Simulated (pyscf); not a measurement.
O=Mo(=O)(F)–F + hydrogen (H₂) → O=MoH(OH)(F)–F (addition across a multiple bond or ene-type step; singlet surface; H–H broken, H–O, H–Mo formed). Structures and frequencies: ωB97X-D3(BJ)/def2-SVP in PySCF. Energies in kJ/mol from the separated reactants.

| level | barrier | reaction energy |
|---|---|---|
| ωB97X-D3(BJ)/def2-TZVP | 159.0 | +34.6 |
| PBE/def2-TZVP | (withheld) | (withheld) |
| r²SCAN/def2-TZVP | 145.2 | +39.1 |
| B3LYP-D3(BJ)/def2-TZVP | 158.5 | +37.5 |
| PBE0-D3(BJ)/def2-TZVP | (withheld) | +29.9 |
| M06-2X/def2-TZVP | 163.6 | +29.9 |

Q: What belongs in the gaps?

A: 
- PBE/def2-TZVP, barrier: 142.7
- PBE/def2-TZVP, reaction energy: +46.1
- PBE0-D3(BJ)/def2-TZVP, barrier: 144.0

The functionals in the table span 20.9 kJ/mol in this barrier, from PBE to M06-2X. At the saddle there is also a short H–Mo contact that neither side keeps. One saddle was located; it need not be the lowest between these sides. Elements past Kr carry the def2 core potentials, without spin-orbit coupling.
